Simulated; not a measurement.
Input (B2PLYP/def2-TZVPD):

Input:
```yaml
crystal:
  periodic: [false, false, false]
  atoms:
    - {symbol: C, position_ang: [-1.09700735, 0.02218577, -0.07657521]}
    - {symbol: C, position_ang: [0.33441975, 0.08650174, -0.42881282]}
    - {symbol: N, position_ang: [1.27777891, -0.09409640, 0.42009836]}
    - {symbol: H, position_ang: [-1.59949817, -0.77086170, -0.63461098]}
    - {symbol: H, position_ang: [-1.18011220, -0.19946646, 1.00036048]}
    - {symbol: H, position_ang: [-1.58931638, 0.97687793, -0.27410985]}
basis:
  gaussian:
    orbitals: def2-TZVPD
hamiltonian:
  xc: {name: B2PLYP}
magnetization: {spin_polarized: true, initial_magnetization: 2}
correlation: {electrons: outside_noble_gas}
```

End of the output:

```
integrals: 0.13 GiB planned
932 factors; integrals over basis functions are off by at most 1.0e-3 eV
mean field: 0.60 GiB planned
mean field evaluation 1: about -3599.0416 eV, gradient 2.4e1 eV
mean field evaluation 2: about -3599.0848 eV, gradient 2.4e1 eV
mean field evaluation 4: about -3601.8639 eV, gradient 3.4e0 eV
mean field evaluation 8: about -3601.9572 eV, gradient 5.7e-1 eV
mean field evaluation 16: about -3601.9698 eV, gradient 1.3e-2 eV
mean field evaluation 32: about -3601.8448 eV, gradient 1.0e0 eV
mean field -3601.96983087 eV, -132.3699497816 hartree, gradient 2.6e-6 eV, S^2 2.006330; 2 other end points of the search recorded, 0 dependent functions left out
3 core orbitals not correlated
reference -3601.96997590 eV, -132.3699551114 hartree; 9, 7 occupied and 126, 128 virtual orbitals, 932 factors
second order -15.15060900 eV of doubles, -0.00000000 eV of singles
Total energy: -3606.06064033 eV, -132.5202842564 hartree
```
